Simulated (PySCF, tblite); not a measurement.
# C₂H₃Al: bond homolysis, part 2 of 3

tblite 0.8.0 and PySCF 2.14.0. Atoms count from 0. The steps go on from the part before.

## (11) Single point (C2H2Al radical, C#[C][AlH]): M06-2X/def2-TZVP

Geometry: PBE0-D3(BJ)/def2-SVP.

Job settings and geometry (Å):

```
{"job": {"kind": "sp", "xc": "M06-2X", "basis": "def2-TZVP", "grid": 3}, "charge": 0, "multiplicity": 2}
C      1.783989     0.509499     0.313041
C      0.628348     0.114000     0.232819
Al    -1.214612    -0.343061    -0.033889
H      2.803888     0.843505     0.396576
H     -1.809572    -1.604212     0.752212
```

The log of the run:

```text
coarse grid: 21656 points
cycle   1  E = -319.6755813624  dE =  1.629e-01  |g| = 2.418e-01  |ddm| = 1.625e+00
cycle   2  E = -319.6846443650  dE = -9.063e-03  |g| = 2.273e-01  |ddm| = 8.215e-01
cycle   3  E = -319.7108604768  dE = -2.622e-02  |g| = 6.280e-02  |ddm| = 2.488e-01
cycle   4  E = -319.7125721338  dE = -1.712e-03  |g| = 2.988e-02  |ddm| = 8.852e-02
cycle   5  E = -319.7130876392  dE = -5.155e-04  |g| = 2.990e-03  |ddm| = 5.458e-02
cycle   6  E = -319.7130998898  dE = -1.225e-05  |g| = 9.983e-04  |ddm| = 1.462e-02
cycle   7  E = -319.7131011695  dE = -1.280e-06  |g| = 3.130e-04  |ddm| = 6.929e-03
final grid: 67032 points
cycle   8  E = -319.7128058644  dE = -4.413e-06  |g| = 5.364e-04  |ddm| = 1.089e-02
cycle   9  E = -319.7128060027  dE = -1.383e-07  |g| = 2.779e-04  |ddm| = 1.824e-03
cycle  10  E = -319.7128060336  dE = -3.087e-08  |g| = 1.824e-04  |ddm| = 6.206e-04
cycle  11  E = -319.7128060502  dE = -1.664e-08  |g| = 7.533e-05  |ddm| = 1.737e-04
cycle  12  E = -319.7128060540  dE = -3.834e-09  |g| = 2.184e-05  |ddm| = 1.295e-04
converged SCF energy = -319.7128060540
```

It took 6.4 s on 1 thread of Arm Neoverse V2, shared host; peak memory 0.47 GiB.

## (12) Optimising the geometry with GFN2-xTB

This step treats C₂H₂Al radical, labelled `[C]#[C][AlH2]` (the label fixes atoms and charge, not where charge and spin sit).

Job settings and geometry (Å):

```
{"job": {"kind": "relax", "xc": "GFN2-xTB", "basis": "xTB"}, "charge": 0, "multiplicity": 2}
C      1.780300     0.508200     0.308000
C      0.587300     0.179500     0.163200
Al    -1.211700    -0.368100    -0.010700
H     -2.171400     0.502200    -0.986700
H     -1.751100    -1.634100     0.790200
```

The log of the run:

```text
step      E/eV     max force
  0    -168.03816    3.901
  1    -167.91205    7.526
  2    -168.13225    0.617
  3    -168.14125    0.433
  4    -168.15247    0.320
  5    -168.15597    0.342
  6    -168.16340    0.254
  7    -168.16598    0.232
  8    -168.16761    0.192
  9    -168.16903    0.151
 10    -168.17066    0.189
 11    -168.17144    0.110
 12    -168.17162    0.025
 13    -168.17164    0.006
```

The steps of the relaxation: (the energy doesn't fall at every step)

| step | energy from step 0 (eV) | largest force (eV/Å) |
| --- | --- | --- |
| 0 | 0.0000 | 3.9009 |
| 1 | 0.1261 | 7.5257 |
| 2 | -0.0941 | 0.6172 |
| 3 | -0.1031 | 0.4333 |
| 4 | -0.1143 | 0.3195 |
| 5 | -0.1178 | 0.3422 |
| 6 | -0.1252 | 0.2543 |
| 7 | -0.1278 | 0.2324 |
| 8 | -0.1294 | 0.1918 |
| 9 | -0.1309 | 0.1508 |
| 10 | -0.1325 | 0.1895 |
| 11 | -0.1333 | 0.1098 |
| 12 | -0.1335 | 0.0249 |
| 13 | -0.1335 | 0.0064 |

Close pairs (by a distance rule), those that changed most:

| bond | before (Å) | after (Å) | change (Å) |
| --- | --- | --- | --- |
| Al2–H3 | 1.622 | 1.549 | -0.073 |
| C1–Al2 | 1.889 | 1.947 | +0.059 |
| Al2–H4 | 1.592 | 1.549 | -0.043 |
| C0–C1 | 1.246 | 1.211 | -0.035 |

The end geometry stands in the next job.

## (13) Vibrational analysis with GFN2-xTB

Job settings and geometry (Å):

```
{"job": {"kind": "ir", "xc": "GFN2-xTB", "basis": "xTB"}, "charge": 0, "multiplicity": 2}
C      1.802768     0.517347     0.307727
C      0.645422     0.185430     0.177322
Al    -1.215639    -0.353824    -0.018103
H     -2.199933     0.416960    -0.932603
H     -1.799252    -1.578149     0.729653
```

The log of the run:

```text
mode    cm-1     km/mol
  1     130.6      0.16
  2     136.1      0.86
  3     408.3     83.49
  4     543.1      7.29
  5     637.3    133.31
  6     780.0    247.92
  7    1764.5    282.97
  8    1771.6     56.30
  9    2123.2      0.06
ZPE 49.613  H(298)-E 64.962  G(298)-E -19.387 kJ/mol  S 282.91 J/(mol K)
```

The strongest bands and the atoms that carry them (share of the mass-weighted mode):

| cm⁻¹ | km/mol | atoms |
| --- | --- | --- |
| 131 | 0.2 | C1 66 %, C0 27 % |
| 136 | 0.9 | C1 58 %, C0 29 % |
| 408 | 83.5 | H3 40 %, H4 40 %, C1 11 % |
| 543 | 7.3 | Al2 38 %, C0 30 %, C1 24 % |
| 637 | 133.3 | H4 42 %, H3 42 %, Al2 13 % |
| 780 | 247.9 | H3 45 %, H4 45 % |
| 1764 | 283.0 | H3 54 %, H4 41 % |
| 1772 | 56.3 | H4 56 %, H3 42 % |

## (14) Relaxing the molecule at PBE0-D3(BJ)/def2-SVP

This step treats C2H2Al radical, labelled `[C]#[C][AlH2]` (the label fixes atoms and charge, not where charge and spin sit).

Job settings and geometry (Å):

```
{"job": {"xc": "PBE0", "basis": "def2-SVP", "d3": "d3bj", "grid": 1, "kind": "geom"}, "charge": 0, "multiplicity": 2}
C      1.802768     0.517347     0.307727
C      0.645422     0.185430     0.177322
Al    -1.215639    -0.353824    -0.018103
H     -2.199933     0.416960    -0.932603
H     -1.799252    -1.578149     0.729653
```

The log of the run:

```text
step   0  E = -319.29842804  max force = 0.044809
step   1  E = -319.30006906  max force = 0.006093
step   2  E = -319.30012401  max force = 0.002177
step   3  E = -319.30033636  max force = 0.002115
step   4  E = -319.30052075  max force = 0.002353
step   5  E = -319.30070100  max force = 0.002111
step   6  E = -319.30085941  max force = 0.001655
step   7  E = -319.30091763  max force = 0.000694
step   8  E = -319.30092672  max force = 0.000195
optimisation converged
```

It took 9.2 s on 1 thread of Arm Neoverse V2, shared host.

Relaxation path:

| step | energy from step 0 (eV) | largest force component (eV/Å) |
| --- | --- | --- |
| 0 | 0.0000 | 2.3042 |
| 1 | -0.0447 | 0.3133 |
| 2 | -0.0461 | 0.1119 |
| 3 | -0.0519 | 0.1088 |
| 4 | -0.0569 | 0.1210 |
| 5 | -0.0619 | 0.1086 |
| 6 | -0.0662 | 0.0851 |
| 7 | -0.0677 | 0.0357 |
| 8 | -0.0680 | 0.0100 |

Close pairs (by a distance rule), those that changed most:

| bond | before (Å) | after (Å) | change (Å) |
| --- | --- | --- | --- |
| Al2–H4 | 1.549 | 1.582 | +0.033 |
| Al2–H3 | 1.549 | 1.582 | +0.033 |
| C1–Al2 | 1.947 | 1.917 | -0.031 |
| C0–C1 | 1.211 | 1.230 | +0.019 |

The next job starts from the end point, and lists it.

| at the end point | value |
| --- | --- |
| point group (found at 0.08 Å tolerance) | C2v |
| rotational constants (GHz, main isotopes) | 129.0, 5.167, 4.968 |
| dipole moment (D) | 0.56 |
| ⟨S²⟩ | 0.792 |

## (15) Harmonic vibrations (C2H2Al radical, [C]#[C][AlH2]): PBE0-D3(BJ)/def2-SVP

Job settings and geometry (Å):

```
{"job": {"xc": "PBE0", "basis": "def2-SVP", "d3": "d3bj", "grid": 2, "kind": "hessian"}, "charge": 0, "multiplicity": 2}
C      1.850323     0.172489    -0.125079
C      0.634922     0.004880    -0.035126
Al    -1.258427    -0.260096     0.105048
H     -2.210744     0.690825    -0.726246
H     -1.781932    -1.419642     1.045367
```

The log of the run:

```text
coarse grid: 5040 points
cycle   1  E = -319.2120750728  dE =  7.700e-02  |g| = 2.504e-01  |ddm| = 1.724e+00
cycle   2  E = -319.1641640431  dE =  4.791e-02  |g| = 3.978e-01  |ddm| = 7.120e-01
cycle   3  E = -319.2408294927  dE = -7.667e-02  |g| = 1.361e-01  |ddm| = 3.936e-01
cycle   4  E = -319.2524612635  dE = -1.163e-02  |g| = 2.040e-02  |ddm| = 1.435e-01
cycle   5  E = -319.2532600094  dE = -7.987e-04  |g| = 8.101e-03  |ddm| = 5.819e-02
cycle   6  E = -319.2535095002  dE = -2.495e-04  |g| = 4.973e-03  |ddm| = 2.698e-02
cycle   7  E = -319.2536614001  dE = -1.519e-04  |g| = 2.031e-03  |ddm| = 3.061e-02
cycle   8  E = -319.2536854998  dE = -2.410e-05  |g| = 4.536e-04  |ddm| = 1.476e-02
cycle   9  E = -319.2536860932  dE = -5.934e-07  |g| = 4.314e-05  |ddm| = 2.260e-03
final grid: 45056 points
cycle  10  E = -319.3009195681  dE = -3.576e-06  |g| = 1.621e-03  |ddm| = 5.327e-03
cycle  11  E = -319.3009180432  dE =  1.525e-06  |g| = 2.425e-03  |ddm| = 3.664e-03
cycle  12  E = -319.3009209333  dE = -2.890e-06  |g| = 7.528e-04  |ddm| = 2.313e-03
cycle  13  E = -319.3009212874  dE = -3.542e-07  |g| = 7.457e-05  |ddm| = 7.224e-04
cycle  14  E = -319.3009213071  dE = -1.967e-08  |g| = 4.472e-05  |ddm| = 2.272e-04
cycle  15  E = -319.3009213201  dE = -1.305e-08  |g| = 1.990e-05  |ddm| = 2.720e-04
cycle  16  E = -319.3009213230  dE = -2.891e-09  |g| = 7.060e-06  |ddm| = 1.620e-04
cycle  17  E = -319.3009213234  dE = -3.507e-10  |g| = 3.771e-06  |ddm| = 5.435e-05
cycle  18  E = -319.3009213235  dE = -1.460e-10  |g| = 2.707e-06  |ddm| = 3.256e-05
cycle  19  E = -319.3009213237  dE = -1.459e-10  |g| = 1.049e-06  |ddm| = 5.580e-05
cycle  20  E = -319.3009213237  dE = -2.063e-11  |g| = 3.199e-07  |ddm| = 2.850e-05
converged SCF energy = -319.3009213237

mode    cm-1
  1     157.8
  2     172.7
  3     521.1
  4     586.5
  5     612.1
  6     779.7
  7    1964.2
  8    1973.7
  9    2114.2
ZPE 53.126  H(298)-E 67.901  G(298)-E -15.231 kJ/mol  S 278.83 J/(mol K)
```

Run time: 23 s. Hardware: 1 thread of Arm Neoverse V2, shared host; peak memory 0.79 GiB.

Zero-point energy 53.13 kJ/mol (xTB gave 49.61).

## (16) Single point (C2H2Al radical, [C]#[C][AlH2]): M06-2X/def2-TZVP

Geometry: PBE0-D3(BJ)/def2-SVP.

Job settings and geometry (Å):

```
{"job": {"kind": "sp", "xc": "M06-2X", "basis": "def2-TZVP", "grid": 3}, "charge": 0, "multiplicity": 2}
C      1.850323     0.172489    -0.125079
C      0.634922     0.004880    -0.035126
Al    -1.258427    -0.260096     0.105048
H     -2.210744     0.690825    -0.726246
H     -1.781932    -1.419642     1.045367
```

The log of the run:

```text
coarse grid: 21656 points
cycle   1  E = -319.5941738119  dE =  1.025e-01  |g| = 2.138e-01  |ddm| = 1.362e+00
cycle   2  E = -319.6023253982  dE = -8.152e-03  |g| = 2.234e-01  |ddm| = 4.275e-01
cycle   3  E = -319.6251830819  dE = -2.286e-02  |g| = 9.573e-02  |ddm| = 1.749e-01
cycle   4  E = -319.6314427631  dE = -6.260e-03  |g| = 2.944e-02  |ddm| = 1.772e-01
cycle   5  E = -319.6332431542  dE = -1.800e-03  |g| = 1.257e-02  |ddm| = 1.869e-01
cycle   6  E = -319.6335894660  dE = -3.463e-04  |g| = 6.936e-03  |ddm| = 1.691e-01
cycle   7  E = -319.6337308342  dE = -1.414e-04  |g| = 3.989e-03  |ddm| = 4.298e-02
cycle   8  E = -319.6337659064  dE = -3.507e-05  |g| = 2.134e-03  |ddm| = 1.704e-02
cycle   9  E = -319.6337873503  dE = -2.144e-05  |g| = 1.109e-03  |ddm| = 2.052e-02
cycle  10  E = -319.6337888607  dE = -1.510e-06  |g| = 1.782e-04  |ddm| = 1.838e-02
final grid: 67032 points
cycle  11  E = -319.6336180414  dE = -4.290e-06  |g| = 6.435e-04  |ddm| = 1.035e-02
cycle  12  E = -319.6336181480  dE = -1.066e-07  |g| = 5.551e-04  |ddm| = 5.411e-03
cycle  13  E = -319.6336182745  dE = -1.266e-07  |g| = 3.019e-04  |ddm| = 4.713e-04
cycle  14  E = -319.6336183479  dE = -7.336e-08  |g| = 9.039e-05  |ddm| = 9.595e-04
cycle  15  E = -319.6336183759  dE = -2.801e-08  |g| = 5.725e-05  |ddm| = 9.468e-04
cycle  16  E = -319.6336184000  dE = -2.409e-08  |g| = 3.944e-05  |ddm| = 2.952e-04
cycle  17  E = -319.6336184184  dE = -1.841e-08  |g| = 2.194e-05  |ddm| = 3.728e-04
cycle  18  E = -319.6336184243  dE = -5.907e-09  |g| = 1.348e-05  |ddm| = 2.385e-04
converged SCF energy = -319.6336184243
```

Wall time 9.1 s (1 thread of Arm Neoverse V2, shared host); peak memory 0.47 GiB.

## (17) Relaxing the molecule with GFN2-xTB

This step treats C2H radical, labelled `[C]#C` (the label fixes atoms and charge, not where charge and spin sit).

Job settings and geometry (Å):

```
{"job": {"kind": "relax", "xc": "GFN2-xTB", "basis": "xTB"}, "charge": 0, "multiplicity": 2}
C      1.780300     0.508200     0.308000
C      0.587300     0.179500     0.163200
H      2.807100     0.811700     0.434000
```

The log of the run:

```text
step      E/eV     max force
  0    -124.41456    5.240
  1    -124.01363   14.200
  2    -124.55661    1.599
  3    -124.56939    0.503
  4    -124.57106    0.044
  5    -124.57107    0.014
  6    -124.57107    0.018
  7    -124.57109    0.041
  8    -124.57111    0.050
  9    -124.57112    0.032
 10    -124.57112    0.009
```

The steps of the relaxation: (the energy doesn't fall at every step)

| step | energy from step 0 (eV) | largest force (eV/Å) |
| --- | --- | --- |
| 0 | 0.0000 | 5.2396 |
| 1 | 0.4009 | 14.1997 |
| 2 | -0.1421 | 1.5989 |
| 3 | -0.1548 | 0.5028 |
| 4 | -0.1565 | 0.0436 |
| 5 | -0.1565 | 0.0140 |
| 6 | -0.1565 | 0.0179 |
| 7 | -0.1565 | 0.0412 |
| 8 | -0.1566 | 0.0502 |
| 9 | -0.1566 | 0.0323 |
| 10 | -0.1566 | 0.0086 |

Close pairs (by a distance rule), those that changed most:

| bond | before (Å) | after (Å) | change (Å) |
| --- | --- | --- | --- |
| C0–C1 | 1.246 | 1.192 | -0.054 |
| C0–H2 | 1.078 | 1.059 | -0.019 |

The final coordinates are the input of the step that follows.

## (18) Infrared spectrum with GFN2-xTB

Job settings and geometry (Å):

```
{"job": {"kind": "ir", "xc": "GFN2-xTB", "basis": "xTB"}, "charge": 0, "multiplicity": 2}
C      1.767210     0.512004     0.306886
C      0.628631     0.187703     0.168014
H      2.778829     0.799689     0.430243
```

The log of the run:

```text
mode    cm-1     km/mol
  1     396.4      5.53
  2     396.5      5.53
  3    2203.3      0.65
  4    3231.9     27.25
ZPE 37.253  H(298)-E 47.572  G(298)-E -15.694 kJ/mol  S 212.20 J/(mol K)
```

The strongest bands and the atoms that carry them (share of the mass-weighted mode):

| cm⁻¹ | km/mol | atoms |
| --- | --- | --- |
| 396 | 5.5 | H2 73 %, C0 22 % |
| 396 | 5.5 | H2 73 %, C0 22 % |
| 2203 | 0.7 | C1 51 %, C0 39 %, H2 10 % |
| 3232 | 27.2 | H2 86 %, C0 13 % |

## (19) Optimising the geometry at PBE0-D3(BJ)/def2-SVP

This step treats C₂H radical, labelled `[C]#C` (the label fixes atoms and charge, not where charge and spin sit).

Job settings and geometry (Å):

```
{"job": {"xc": "PBE0", "basis": "def2-SVP", "d3": "d3bj", "grid": 1, "kind": "geom"}, "charge": 0, "multiplicity": 2}
C      1.767210     0.512004     0.306886
C      0.628631     0.187703     0.168014
H      2.778829     0.799689     0.430243
```

The log of the run:

```text
step   0  E = -76.45020553  max force = 0.041563
step   1  E = -76.45123300  max force = 0.003132
step   2  E = -76.45123648  max force = 0.000337
optimisation converged
```

Wall time 0.81 s (1 thread of Arm Neoverse V2, shared host).

Step by step:

| step | energy from step 0 (eV) | largest force component (eV/Å) |
| --- | --- | --- |
| 0 | 0.0000 | 2.1373 |
| 1 | -0.0280 | 0.1611 |
| 2 | -0.0281 | 0.0173 |

Close pairs (by a distance rule), those that changed most:

| bond | before (Å) | after (Å) | change (Å) |
| --- | --- | --- | --- |
| C0–C1 | 1.192 | 1.212 | +0.020 |
| C0–H2 | 1.059 | 1.076 | +0.017 |

The end geometry stands in the next job.

| at the end point | value |
| --- | --- |
| point group (found at 0.08 Å tolerance) | Cinfv |
| rotational constants (GHz, main isotopes) | 43.737, 43.737 |
| dipole moment (D) | 0.75 |
| ⟨S²⟩ | 0.792 |

## (20) Harmonic vibrations (C2H radical): PBE0-D3(BJ)/def2-SVP

Job settings and geometry (Å):

```
{"job": {"xc": "PBE0", "basis": "def2-SVP", "d3": "d3bj", "grid": 2, "kind": "hessian"}, "charge": 0, "multiplicity": 2}
C      1.768466     0.512217     0.306756
C      0.610259     0.182917     0.166160
H      2.796460     0.804538     0.432057
```

The log of the run:

```text
coarse grid: 2792 points
cycle   1  E = -76.4113079981  dE =  1.484e-01  |g| = 2.080e-01  |ddm| = 1.437e+00
cycle   2  E = -76.3890612496  dE =  2.225e-02  |g| = 2.974e-01  |ddm| = 5.914e-01
cycle   3  E = -76.4317222350  dE = -4.266e-02  |g| = 9.463e-02  |ddm| = 2.775e-01
cycle   4  E = -76.4369402349  dE = -5.218e-03  |g| = 1.448e-02  |ddm| = 8.848e-02
cycle   5  E = -76.4373439915  dE = -4.038e-04  |g| = 6.845e-03  |ddm| = 2.938e-02
cycle   6  E = -76.4375388965  dE = -1.949e-04  |g| = 3.988e-03  |ddm| = 2.288e-02
cycle   7  E = -76.4376392523  dE = -1.004e-04  |g| = 5.919e-04  |ddm| = 2.945e-02
cycle   8  E = -76.4376406764  dE = -1.424e-06  |g| = 8.860e-05  |ddm| = 3.465e-03
final grid: 27792 points
cycle   9  E = -76.4512440336  dE = -5.295e-06  |g| = 1.513e-03  |ddm| = 5.526e-03
cycle  10  E = -76.4512433863  dE =  6.472e-07  |g| = 1.961e-03  |ddm| = 2.723e-03
cycle  11  E = -76.4512451465  dE = -1.760e-06  |g| = 6.746e-04  |ddm| = 1.785e-03
cycle  12  E = -76.4512454128  dE = -2.663e-07  |g| = 5.071e-05  |ddm| = 5.907e-04
cycle  13  E = -76.4512454205  dE = -7.632e-09  |g| = 3.156e-05  |ddm| = 1.242e-04
cycle  14  E = -76.4512454262  dE = -5.774e-09  |g| = 1.362e-05  |ddm| = 1.686e-04
cycle  15  E = -76.4512454276  dE = -1.365e-09  |g| = 3.096e-06  |ddm| = 1.192e-04
cycle  16  E = -76.4512454277  dE = -7.515e-11  |g| = 1.969e-06  |ddm| = 2.295e-05
converged SCF energy = -76.4512454277

mode    cm-1
  1     543.5
  2     545.9
  3    2105.2
  4    3475.5
ZPE 39.896  H(298)-E 49.587  G(298)-E -12.710 kJ/mol  S 208.95 J/(mol K)
```

It took 4 s on 1 thread of Arm Neoverse V2, shared host; peak memory 0.44 GiB.

Zero-point energy 39.90 kJ/mol (xTB gave 37.25).

(Continued in part 3 of 3.)
